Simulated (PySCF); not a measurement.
Constitutional and geometric isomers with formula C4H6. Gas-phase values, no solvent. One relaxed conformer stands for each flexible species; it need not be the lowest. Strings in code marks are SMILES.

The S1 excitation (TDA) from two functionals at the same geometries (B3LYP-D3(BJ)/def2-TZVP), both in PySCF: PBE-D3(BJ)/def2-TZVP and TPSSh-D3(BJ)/def2-TZVP. Excitations are Tamm–Dancoff values on a coarser integration grid. The basis has no diffuse functions, so Rydberg states are missing or too high.

```csv
species,PBE-D3(BJ)/def2-TZVP (eV),TPSSh-D3(BJ)/def2-TZVP (eV)
`[C@H]12C[C@@H]2C1`,6.86,7.32
`C1=CCC1`,6.98,7.47
`C=CC=C` (C–C–C–C torsion 180°),6.24,6.35
`C=C1CC1`,6.32,6.62
```

Over these rows, drawn at random from the members with no instability flagged (it was tested for open shells, ions and some series alone), PBE minus TPSSh-D3(BJ): mean -0.34 eV, from -0.48 eV to -0.11 eV.
